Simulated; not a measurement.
A run for the program: R-BLYP/def2-TZVPPD on H2O (SMILES O). Files ending in .json are basis or fitting sets from the Basis Set Exchange.

Input:
```yaml
crystal:
  periodic: [false, false, false]
  atoms:
    - {symbol: O, position_ang: [0.33121130, -0.11506841, -0.57489067]}
    - {symbol: H, position_ang: [0.03161926, -0.85918360, -1.10668009]}
    - {symbol: H, position_ang: [-0.36169966, 0.02173450, 0.08274896]}
basis:
  gaussian:
    orbitals: def2-TZVPPD.json
hamiltonian:
  xc: {name: BLYP}
scf: {lower_state_search: off}
```

Predict the final total energy.

-76.4525 hartree.
